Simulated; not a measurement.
Stretching the Si1–O2 bond in SiO (multiplicity 1 held). Energies count from the point at 1.513 Å.


Signs of static correlation in 6-31G, with CASSCF(10,8), from runs.

```tsv
R (Å)	T1 of restricted CCSD	⟨S²⟩ of UHF	largest double amplitude of restricted CCSD	weight of the CASSCF reference in MRCISD	CASSCF natural occupations
1.211	0.019	0.000	0.059	0.970	2.00 2.00 1.98 1.97 1.97 0.04 0.04 0.02
1.362	0.025	0.000	0.068	0.970	2.00 1.99 1.98 1.96 1.96 0.05 0.05 0.02
1.513	0.033	0.000	0.084	0.971	2.00 1.99 1.97 1.95 1.95 0.06 0.06 0.03
1.664	0.044	0.509	0.100	0.970	2.00 1.99 1.96 1.93 1.93 0.07 0.07 0.04
1.816	…	0.798	0.116	0.970	2.00 1.99 1.95 1.91 1.91 0.10 0.10 0.06
2.043	0.103	0.975	0.138	0.969	2.00 1.98 1.92 1.87 1.87 0.14 0.14 0.09
2.270	0.219	…	0.172	0.968	2.00 1.98 1.88 1.81 1.81 0.20 0.20 0.13
2.648	0.087	1.970	0.180	0.966	2.00 1.97 1.76 1.65 1.65 0.36 0.36 0.25
3.026	0.064	1.997	0.167	0.966	2.00 1.97 1.60 1.47 1.47 0.54 0.54 0.41
3.480	0.057	2.003	0.195	0.968	2.00 1.97 1.67 1.25 1.25 0.76 0.76 0.35
4.086	0.028	2.004	0.274	0.972	2.00 2.00 1.96 1.02 1.02 0.98 0.98 0.04
4.842	0.008	2.004	0.309	0.972	2.00 2.00 1.96 1.00 1.00 1.00 1.00 0.04
6.053	0.002	2.003	0.317	0.972	2.00 2.00 1.96 1.00 1.00 1.00 1.00 0.04
```

Problem. Fill in the missing entries.

Solution. 
- 1.816, T1 of restricted CCSD: 0.060
- 2.270, ⟨S²⟩ of UHF: 1.377

Doubts at one or more of the structures used: a restricted determinant that unrestricted orbitals would lower (R-CCSD(T)/6-31G); T1 above 0.05 (R-CCSD(T)/6-31G, U-CCSD(T)/6-31G); a spin-contaminated determinant (U-CCSD(T)/6-31G); the program's own flag: large difference (U-CCSD(T)/6-31G).
